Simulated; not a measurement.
# What a trial cell of BaTe2 relaxes into

All numbers below come from an electronic-structure code, DFT PBE, scalar-relativistic, plane waves, PAW. Cutoff 420 eV, Γ-centred k mesh, Gaussian smearing, no spin polarisation in the final step.

A relaxed cell is given with its space group left out.

```
CELL_PARAMETERS angstrom
-3.37958 3.37958 7.59160
3.37958 -3.37958 7.59160
3.37958 3.37958 -7.59160
ATOMIC_POSITIONS crystal
Ba 0.00000 0.00000 0.00000
Ba 0.75000 0.25000 0.50000
Te 0.22883 0.22883 0.00000
Te 0.97883 0.47883 0.50000
Te 0.52117 0.02117 0.50000
Te 0.77117 0.77117 0.00000
```

Energies over the elements count from the elements' standard structures at the same level, with no empirical corrections.

What space group does it have?

I4_1/amd (No. 141). Conventional cell: a = 6.759 Å, c = 15.183 Å. Ba is coordinated by 6 Te at 3.39–3.47 Å; Te is coordinated by 3 Ba at 3.39–3.47 Å.

What is its formation energy per atom?

-0.44 eV/atom.

Is it a metal?

Yes, bands cross the Fermi level on the 8×8×8 mesh.

The final run used a 8×8×8 mesh on its 6-atom cell and 0.10 eV smearing. The k mesh leaves about 4 meV/atom of noise in metals. Spin–orbit coupling is left out. The cell came from a trial start, so BaTe2 may not exist in this structure.

Cost: 3 runs of about 17 core-minutes in all, on Intel Xeon Platinum 8259CL (Skylake/Cascade Lake) (shared hosts).